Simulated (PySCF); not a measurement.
Level of theory: structure optimised with GFN2-xTB, PBE0/pcSseg-1 with gauge-including orbitals, in PySCF 2.14.0 with density-fitted response routines (no solvent, one computed conformer, non-relativistic Hamiltonian, averaged over atoms made equivalent by symmetry, fast rotation or ring inversion).

References, each an isolated molecule treated in the same way: ¹H (σref 31.72) and ¹³C (σref 186.93) against TMS. Acid and N–H amide carbonyl carbons lie up to 10 ppm further downfield in solution (hydrogen bonding). Shifts are as computed. Against solution values, carbons near 30 ppm lie about +3 ppm off and those near 130 ppm about +5 ppm; carbons on Cl a further +6 ppm. Of 1211 compounds with measured shifts, 218 miss one by over three times the rms of a fit or turn the order of signals round; such compounds aren't used in these exercises. Groups on amide-type nitrogens are kept apart (slow C–N rotation). Carbons bonded to Cl come out too deshielded. OH and NH positions are gas-phase values without hydrogen bonding to other molecules.

Problem. Order these molecules by the shift of their most deshielded carbon-bound hydrogen, lowest δ first.
A. CC(C)[P@@]1(=O)CC[C@H]1C
B. C=CC=C1C=C1
C. C#CC1=C(F)C(=O)CC[C@H]1F
D. CC(=O)N1CC1
E. CC(C)(C)c1cnnnc1Cl
F. CCn1nncc1Cl

Solution. D (2.18 ppm, hydrogen on an aziridine ring carbon), A (2.89 ppm, hydrogen on an sp3 CH bonded to P), C (5.39 ppm, hydrogen on an allylic sp3 CH bonded to F), F (7.63 ppm, hydrogen on an aromatic CH next to a ring nitrogen), B (8.49 ppm, hydrogen on an alkene CH), E (9.00 ppm, hydrogen on an aromatic CH next to a ring nitrogen).

Problem. Order these molecules by the shift of their most shielded carbon-bound hydrogen, lowest δ first.
A. C=CC=C1C=C1
B. CC(C)(C)c1cnnnc1Cl
C. O=CO
D. C/N=C\CC=O
E. CC(C)[P@@]1(=O)CC[C@H]1C
F. CC(=O)N1CC1

Solution. E (0.79 ppm, hydrogen on an sp3 CH2 in a ring), B (1.53 ppm, hydrogen on a methyl carbon), F (2.06 ppm, hydrogen on a methyl carbon α to a carbonyl), D (3.55 ppm, hydrogen on an sp3 CH2 α to a carbonyl), A (4.89 ppm, hydrogen on a terminal =CH2 carbon), C (7.86 ppm, hydrogen on a carboxylic acid carbon).

Problem. How many ¹³C and ¹H signals does each give (equivalence by symmetry and fast rotation, but not about amide C–N or C=N bonds)? `O=CO`, `C#CC1=C(F)C(=O)CC[C@H]1F`, `CC(=O)N1CC1`, `CCn1nncc1Cl`, `CC(C)(C)c1cnnnc1Cl`, `CC(C)[P@@]1(=O)CC[C@H]1C`, `C=CC=C1C=C1`, `C/N=C\CC=O`

Solution. O=CO: 1 C, 2 H; C#CC1=C(F)C(=O)CC[C@H]1F: 8 C, 6 H; CC(=O)N1CC1: 4 C, 3 H; CCn1nncc1Cl: 4 C, 3 H; CC(C)(C)c1cnnnc1Cl: 5 C, 2 H; CC(C)[P@@]1(=O)CC[C@H]1C: 7 C, 9 H; C=CC=C1C=C1: 6 C, 6 H; C/N=C\CC=O: 4 C, 4 H.

Time and hardware: 8 timed runs behind this (PBE0/pcSseg-1 NMR shielding; inputs of 5 to 24 atoms) took 2 s to 2.9 min of wall time each (median 40 s), on one thread of Arm Neoverse V1 or Arm Neoverse V2 (where recorded). Some hosts were shared, so the times are rough.
